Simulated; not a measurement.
# Nudged elastic band run: H$_{2}$NNaSi

The input (input.yaml):

```yaml
crystal:
  periodic: [false, false, false]
  atoms:
    - { symbol: Na, position_ang: [-2.856201, 0.454562, -0.080148] }
    - { symbol: "N", position_ang: [-0.774666, 0.625027, 0.130574] }
    - { symbol: Si, position_ang: [0.660401, -0.105586, 0.018399] }
    - { symbol: H, position_ang: [0.9815, -1.54039, -0.392129] }
    - { symbol: H, position_ang: [1.988955, 0.566387, 0.323304] }
basis:
  gaussian: { orbitals: def2-SVP }
hamiltonian:
  xc: pbe
  dispersion: d4
neb:
  order_check: false
  images: 7
  f_tol: 0.05
  max_iterations: 60
  final_atoms:
    - { symbol: Na, position_ang: [-1.7933287, 0.05671066, -0.12099116] }
    - { symbol: "N", position_ang: [0.22128232, 0.72945121, 0.23979962] }
    - { symbol: Si, position_ang: [1.04333228, -0.72308726, -0.13809859] }
    - { symbol: H, position_ang: [-0.33962526, -1.54644178, -0.49506475] }
    - { symbol: H, position_ang: [0.86832836, 1.48336717, 0.51435487] }
  initial_path:
    images:
      - { positions_ang: [[-2.856201, 0.454562, -0.080148], [-0.774666, 0.625027, 0.130574], [0.660401, -0.105586, 0.018399], [0.9815, -1.54039, -0.392129], [1.988955, 0.566387, 0.323304]] }
      - { positions_ang: [[-2.75375422, 0.53355341, -0.04838675], [-0.68626012, 0.58633832, 0.1255771], [0.72639132, -0.17032067, 0.00378603], [1.01981499, -1.59842191, -0.4067809], [1.69379704, 0.64885084, 0.32580453]] }
      - { positions_ang: [[-2.65130744, 0.61254483, -0.0166255], [-0.59785425, 0.54764964, 0.1205802], [0.79238164, -0.23505533, -0.01082694], [1.05812997, -1.65645382, -0.4214328], [1.39863908, 0.73131468, 0.32830505]] }
      - { positions_ang: [[-2.54886066, 0.69153624, 0.01513575], [-0.50944837, 0.50896096, 0.11558329], [0.85837196, -0.29979, -0.02543992], [1.09644496, -1.71448573, -0.4360847], [1.10348112, 0.81377852, 0.33080558]] }
      - { positions_ang: [[-2.44641388, 0.77052766, 0.04689699], [-0.4210425, 0.47027228, 0.11058639], [0.92436228, -0.36452466, -0.04005289], [1.13475994, -1.77251764, -0.45073661], [0.80832316, 0.89624237, 0.33330611]] }
      - { positions_ang: [[-2.28314259, 0.59207341, 0.00492496], [-0.26046129, 0.53506701, 0.1428897], [0.95410478, -0.45416531, -0.06456431], [0.76616364, -1.71599867, -0.46181864], [0.82332446, 1.04302357, 0.3785683]] }
      - { positions_ang: [[-2.11987129, 0.41361916, -0.03704708], [-0.09988009, 0.59986174, 0.17519301], [0.98384728, -0.54380596, -0.08907574], [0.39756734, -1.65947971, -0.47290068], [0.83832576, 1.18980477, 0.42383049]] }
      - { positions_ang: [[-1.95659999, 0.23516491, -0.07901912], [0.06070112, 0.66465648, 0.20749632], [1.01358978, -0.63344661, -0.11358716], [0.02897104, -1.60296074, -0.48398272], [0.85332706, 1.33658597, 0.46909268]] }
      - { positions_ang: [[-1.7933287, 0.05671066, -0.12099116], [0.22128232, 0.72945121, 0.23979962], [1.04333228, -0.72308726, -0.13809859], [-0.33962526, -1.54644178, -0.49506475], [0.86832836, 1.48336717, 0.51435487]] }
```

Launched with:

```bash
$ dft run input.yaml --threads 1 --pin off --max-ram 2048MiB --backend cpu --events-out ev --progress --plain --runs-dir out
```

Output, in part (warnings, iteration lines, the closing report on the highest movable image, with atoms numbered from 0):

```
NEB end point (image 0): max|allowed force component| = 5.850e-3 eV/Å (the criterion of neb.relax_end_points is 1.000e-2)
NEB end point (image 8): max|allowed force component| = 1.195e-2 eV/Å (the criterion of neb.relax_end_points is 1.000e-2)
NEB iter   1: max|band force component| = 9.767e0 eV/Å  barrier→ = 3.2905 eV  barrier← = 4.3642 eV  Δτ_max = 0.1937 Å  (328 SCF iters)
NEB iter   2: max|band force component| = 4.305e0 eV/Å  barrier→ = 2.3299 eV  barrier← = 3.4036 eV  Δτ_max = 0.2000 Å  (222 SCF iters)
NEB iter   3: max|band force component| = 3.249e0 eV/Å  barrier→ = 1.8966 eV  barrier← = 2.9703 eV  Δτ_max = 0.1328 Å  (207 SCF iters)
NEB iter   4: max|band force component| = 1.112e0 eV/Å  barrier→ = 1.8872 eV  barrier← = 2.9609 eV  Δτ_max = 0.1908 Å  (208 SCF iters)
NEB iter   5: max|band force component| = 1.413e0 eV/Å  barrier→ = 1.8374 eV  barrier← = 2.9112 eV  Δτ_max = 0.0984 Å  (205 SCF iters)
NEB iter   6: max|band force component| = 6.449e-1 eV/Å  barrier→ = 1.8239 eV  barrier← = 2.8976 eV  Δτ_max = 0.1155 Å  (202 SCF iters)
NEB iter   7: max|band force component| = 6.742e-1 eV/Å  barrier→ = 1.8040 eV  barrier← = 2.8777 eV  Δτ_max = 0.0559 Å  (201 SCF iters)
NEB iter   8: max|band force component| = 9.960e-1 eV/Å  barrier→ = 1.8102 eV  barrier← = 2.8839 eV  CI = image 3  Δτ_max = 0.1111 Å  (199 SCF iters)
NEB iter   9: max|band force component| = 1.688e-1 eV/Å  barrier→ = 1.9087 eV  barrier← = 2.9824 eV  CI = image 3  Δτ_max = 0.0224 Å  (203 SCF iters)
NEB iter  10: max|band force component| = 5.977e-2 eV/Å  barrier→ = 1.9076 eV  barrier← = 2.9813 eV  CI = image 3  Δτ_max = 0.0169 Å  (197 SCF iters)
NEB iter  11: max|band force component| = 7.937e-2 eV/Å  barrier→ = 1.9073 eV  barrier← = 2.9810 eV  CI = image 3  Δτ_max = 0.0084 Å  (197 SCF iters)
NEB iter  12: max|band force component| = 2.577e-2 eV/Å  barrier→ = 1.9073 eV  barrier← = 2.9810 eV  CI = image 3  Δτ_max = 0.0000 Å  (427 SCF iters)
Total energy: -13798.96263630 eV, -507.1025236111 hartree
Atom 0 at    -2.607018     0.779109     0.037309 Å, force     0.001357    -0.000433    -0.000036 eV/Å
Atom 1 at    -0.492921     0.441748     0.096325 Å, force    -0.009956     0.005957     0.001065 eV/Å
Atom 2 at     0.935717    -0.396044    -0.048608 Å, force     0.007228    -0.003432    -0.000488 eV/Å
Atom 3 at     1.136526    -1.899077    -0.488982 Å, force     0.000822    -0.000065     0.000039 eV/Å
Atom 4 at     1.027686     1.074264     0.403956 Å, force     0.000549    -0.002027    -0.000581 eV/Å
Dipole moment:    -1.308382     0.354662     0.007692 e Å
```

It converged. Neighbouring images differ by up to 1.5 eV, so the band resolves the path poorly. A vibrational analysis at the climbing image gives 2 clearly imaginary modes (1353i, 134i cm⁻¹): a point of higher order, so a lower path passes nearby. The orbitals stay closed-shell, which can raise the energy where a bond breaks towards radicals; this wasn't checked here.

Final band (atoms are numbered from 1 in the order of the input):

```csv
image,path coordinate (Å),energy (kJ/mol),Si3–H5 (Å),Na1–H4 (Å),N2–H5 (Å)
0,0.00,0.0,1.52,4.34,2.77
1,0.60,0.8,1.52,4.74,2.79
2,1.19,70.2,1.50,4.71,2.29
3,1.79,184.0,1.54,4.63,1.68
4,2.31,36.2,1.74,4.51,1.13
5,2.83,-58.8,2.10,4.10,1.04
6,3.35,-76.6,2.26,3.47,1.03
7,3.86,-89.9,2.29,2.85,1.03
8,4.38,-103.6,2.31,2.20,1.03
```

The run took 5.7 min on 1 CPU thread of a shared host.
